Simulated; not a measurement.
Input file:

```yaml
crystal:
  periodic: [false, false, false]
  atoms:
    - {symbol: Si, position_ang: [0.000000, 0.000000, 0.317378]}
    - {symbol: B, position_ang: [0.000000, 0.000000, -2.150622]}
    - {symbol: H, position_ang: [0.000000, 0.000000, 1.833243]}
basis:
  gaussian: {orbitals: 6-31G}
magnetization: {spin_polarized: false}
hamiltonian: {pseudopotentials: {relativity: none}}
correlation: {method: bccd_t, electrons: outside_noble_gas}
scf: {lower_state_search: off}
output: {forces: true}
```

```sh
$ dft run in.yaml --threads 1 --pin off --events-out ev --progress --plain --max-ram 2393MiB
```

(1) Roughly how long does this take on 1 thread of Arm Neoverse V1, shared host, and how much host memory?

```
these checks for a lower state are left out or cut short: starts, cluster_reference, orbital_swaps, neighbouring_geometries, increment
298 factors; integrals over basis functions are off by at most 2.0e-4 eV
mean field evaluation 1: about -8540.2329 eV, gradient 1.0e1 eV
mean field evaluation 2: about -8540.2340 eV, gradient 1.0e1 eV
mean field evaluation 4: about -8541.1089 eV, gradient 1.2e0 eV
mean field evaluation 8: about -8541.1245 eV, gradient 5.8e-3 eV
mean field -8541.12450914 eV, -313.8805363289 hartree, gradient 1.4e-6 eV, S^2 0.000000; 0 other end points of the search recorded, 0 dependent functions left out; unrestricted orbitals would lower it
6 core orbitals not correlated: weight in the atoms' cores, before any rotation towards them, 1.000 or more for the frozen orbitals, at most 0.000 for the correlated occupied ones
reference -8541.12450914 eV, -313.8805363289 hartree; 4, 4 occupied and 14, 14 virtual orbitals, 298 factors
second order -2.53508361 eV of doubles, -0.00000000 eV of singles
cycle   1  -2.99957585 eV  change   -4.6e-1 eV  update   1.4e-1
cycle   2  -3.30244431 eV  change   -3.0e-1 eV  update   6.8e-2
cycle   3  -3.51586698 eV  change   -2.1e-1 eV  update   4.6e-2
cycle   4  -3.52245577 eV  change   -6.6e-3 eV  update   1.9e-2
cycle   5  -3.54364573 eV  change   -2.1e-2 eV  update   1.1e-2
cycle   6  -3.54535757 eV  change   -1.7e-3 eV  update   6.3e-3
cycle   7  -3.53952666 eV  change    5.8e-3 eV  update   2.1e-3
cycle   8  -3.54271826 eV  change   -3.2e-3 eV  update   1.1e-3
cycle   9  -3.54345500 eV  change   -7.4e-4 eV  update   7.3e-4
cycle  10  -3.54287682 eV  change    5.8e-4 eV  update   5.5e-4
cycle  11  -3.54309596 eV  change   -2.2e-4 eV  update   4.3e-4
cycle  12  -3.54282735 eV  change    2.7e-4 eV  update   3.2e-4
cycle  13  -3.54301402 eV  change   -1.9e-4 eV  update   1.8e-4
cycle  14  -3.54305319 eV  change   -3.9e-5 eV  update   7.2e-5
cycle  15  -3.54306244 eV  change   -9.2e-6 eV  update   3.4e-5
cycle  16  -3.54306639 eV  change   -3.9e-6 eV  update   1.9e-5
cycle  17  -3.54306788 eV  change   -1.5e-6 eV  update   7.4e-6
cycle  18  -3.54306425 eV  change    3.6e-6 eV  update   1.8e-6
perturbative correction -0.24395776 eV, -0.0089652825 hartree
the calculation of the forces begins
Total energy: -8544.91153116 eV, -314.0197068212 hartree
Atom 0 at     0.000000     0.000000     0.317378 Å, force    -0.000000     0.000000    -1.870982 eV/Å
Atom 1 at     0.000000     0.000000    -2.150622 Å, force    -0.000000    -0.000000     1.078646 eV/Å
Atom 2 at     0.000000     0.000000     1.833243 Å, force     0.000000    -0.000000     0.792335 eV/Å
Dipole moment:     0.000000     0.000000     0.149697 e Å
Checks for a lower state left out: starts, cluster_reference, orbital_swaps, neighbouring_geometries, increment
```

Forces (eV/Å):
```
Si   0.000  0.000 -1.871
B    0.000  0.000  1.079
H    0.000  0.000  0.792
```

Answers

(1) 0.42 s wall and 0.14 GiB.
